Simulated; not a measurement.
Input (CCSD(T)/aug-cc-pVDZ):

Input:
```yaml
crystal:
  periodic: [false, false, false]
  atoms:
    - {symbol: C, position_ang: [1.25811390, -0.39527654, -0.00165926]}
    - {symbol: C, position_ang: [0.11989565, 0.60015541, -0.00836938]}
    - {symbol: N, position_ang: [-1.22240368, -0.12486235, 0.00816391]}
    - {symbol: H, position_ang: [2.20053556, 0.15158906, -0.01375427]}
    - {symbol: H, position_ang: [1.24981792, -1.01581769, 0.89610031]}
    - {symbol: H, position_ang: [1.24027555, -1.03872164, -0.88300628]}
    - {symbol: H, position_ang: [0.11163414, 1.22156711, -0.90196144]}
    - {symbol: H, position_ang: [0.12113265, 1.24436577, 0.86896693]}
    - {symbol: H, position_ang: [-1.30874728, -0.71355094, 0.84090172]}
    - {symbol: H, position_ang: [-1.31759220, -0.73478083, -0.80816955]}
    - {symbol: H, position_ang: [-2.00828788, 0.53011236, 0.00394702]}
basis:
  gaussian:
    orbitals: aug-cc-pVDZ
total_charge: 1
magnetization: {spin_polarized: false}
correlation: {method: ccsd_t, electrons: outside_noble_gas}
output: {forces: true}
```

Output:

```
Functional definition: HF
integrals: 0.35 GiB planned
1374 factors; integrals over basis functions are off by at most 7.1e-4 eV
mean field: 0.48 GiB planned
mean field evaluation 1: about -3657.8992 eV, gradient 5.0e1 eV
mean field evaluation 2: about -3657.8983 eV, gradient 5.0e1 eV
mean field evaluation 4: about -3663.6836 eV, gradient 3.1e0 eV
mean field evaluation 8: about -3663.7239 eV, gradient 1.4e-4 eV
mean field evaluation 16: about -3663.7252 eV, gradient 1.9e-1 eV
mean field -3663.72387990 eV, -134.6393692251 hartree, gradient 2.3e-6 eV, S^2 0.000000; 0 other end points of the search recorded, 0 dependent functions left out
3 core orbitals not correlated
reference -3663.72387990 eV, -134.6393692251 hartree; 10, 10 occupied and 128, 128 virtual orbitals, 1374 factors
densities: 2.05 GiB planned
second order -13.10239921 eV of doubles, -0.00000000 eV of singles
coupled cluster: 1.06 GiB planned
cycle   1  -13.94202663 eV  change   -8.4e-1 eV  update   6.7e-2
cycle   2  -14.29774245 eV  change   -3.6e-1 eV  update   2.0e-2
cycle   3  -14.33801223 eV  change   -4.0e-2 eV  update   6.0e-3
cycle   4  -14.33896770 eV  change   -9.6e-4 eV  update   1.6e-3
cycle   5  -14.33948703 eV  change   -5.2e-4 eV  update   4.1e-4
cycle   6  -14.33957241 eV  change   -8.5e-5 eV  update   1.1e-4
cycle   7  -14.33957083 eV  change    1.6e-6 eV  update   3.1e-5
cycle   8  -14.33957573 eV  change   -4.9e-6 eV  update   9.0e-6
perturbative correction -0.40672031 eV, -0.0149466958 hartree
the calculation of the forces begins
Total energy: -3678.47017594 eV, -135.1812856092 hartree
Atom 0 at     1.258114    -0.395277    -0.001659 Å, force    -0.006778    -0.057110     0.000772 eV/Å
Atom 1 at     0.119896     0.600155    -0.008369 Å, force    -0.174890    -0.063916     0.001761 eV/Å
Atom 2 at    -1.222404    -0.124862     0.008164 Å, force     0.148436     0.054732    -0.001501 eV/Å
Atom 3 at     2.200536     0.151589    -0.013754 Å, force     0.389644     0.256773    -0.005396 eV/Å
Atom 4 at     1.249818    -1.015818     0.896100 Å, force    -0.027022    -0.268381     0.395242 eV/Å
Atom 5 at     1.240276    -1.038722    -0.883006 Å, force    -0.031222    -0.278463    -0.387889 eV/Å
Atom 6 at     0.111634     1.221567    -0.901961 Å, force    -0.018113     0.252542    -0.395156 eV/Å
Atom 7 at     0.121133     1.244366     0.868967 Å, force    -0.013909     0.262633     0.388696 eV/Å
Atom 8 at    -1.308747    -0.713551     0.840902 Å, force    -0.031119    -0.154193     0.216580 eV/Å
Atom 9 at    -1.317592    -0.734781    -0.808170 Å, force    -0.033419    -0.159713    -0.212193 eV/Å
Atom 10 at    -2.008288     0.530112     0.003947 Å, force    -0.201608     0.155097    -0.000915 eV/Å
Dipole moment:    -0.800583    -0.052230     0.004966 e Å
```

It need not be the lowest isomer of its formula.
